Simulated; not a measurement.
in.yaml

```yaml
crystal:
  periodic: [false, false, false]
  atoms:
    - {symbol: O, position_ang: [-0.327655, 0.000000, 0.341073]}
    - {symbol: Be, position_ang: [0.551214, 0.000000, -0.725080]}
    - {symbol: H, position_ang: [0.272484, 0.000000, 1.069101]}
basis:
  gaussian: {orbitals: def2-SVP}
magnetization: {spin_polarized: false, initial_magnetization: 1}
hamiltonian: {xc: {name: B3LYP}}
correlation: {method: bccd_t, electrons: outside_noble_gas, diis_vectors: 4}
```

```sh
$ dft run in.yaml --threads 1 --pin off --events-out ev --progress --plain --max-ram 2393MiB
```

Output:

```
310 factors; integrals over basis functions are off by at most 5.7e-4 eV
mean field evaluation 1: about -2456.3072 eV, gradient 5.6e1 eV
mean field evaluation 2: about -2456.3174 eV, gradient 5.6e1 eV
mean field evaluation 4: about -2461.6665 eV, gradient 1.3e1 eV
mean field evaluation 8: about -2462.2009 eV, gradient 3.2e-1 eV
mean field evaluation 16: about -2462.2011 eV, gradient 4.3e-6 eV
mean field evaluation 32: about -2437.4941 eV, gradient 1.8e1 eV
mean field -2462.20113000 eV, -90.4842225877 hartree, gradient 4.1e-6 eV, S^2 0.750000; 2 other end points of the search recorded, 0 dependent functions left out
mean field evaluation 64: about -2449.0711 eV, gradient 1.6e-4 eV
2 core orbitals not correlated: weight in the atoms' cores, before any rotation towards them, 1.000 or more for the frozen orbitals, at most 0.000 for the correlated occupied ones
reference -2448.82178898 eV, -89.9925408740 hartree; 5, 4 occupied and 21, 22 virtual orbitals, 310 factors
second order -5.91089369 eV of doubles, -0.17719848 eV of singles
cycle   1  -5.85445075 eV  change    2.3e-1 eV  update   6.7e-2
cycle   2  -5.98233245 eV  change   -1.3e-1 eV  update   2.7e-2
cycle   3  -6.02522669 eV  change   -4.3e-2 eV  update   8.5e-3
cycle   4  -6.03081109 eV  change   -5.6e-3 eV  update   3.0e-3
cycle   5  -6.02934526 eV  change    1.5e-3 eV  update   1.1e-3
cycle   6  -6.02904957 eV  change    3.0e-4 eV  update   3.6e-4
cycle   7  -6.02895002 eV  change    1.0e-4 eV  update   1.1e-4
cycle   8  -6.02900744 eV  change   -5.7e-5 eV  update   3.9e-5
cycle   9  -6.02900914 eV  change   -1.7e-6 eV  update   1.5e-5
cycle  10  -6.02901538 eV  change   -6.2e-6 eV  update   6.5e-6
perturbative correction -0.12927263 eV, -0.0047506816 hartree
Total energy: -2454.98007700 eV, -90.2188537843 hartree
```

Ran on 1 thread of Intel Xeon, shared host: 1.4 s wall, 0.15 GiB peak host memory.
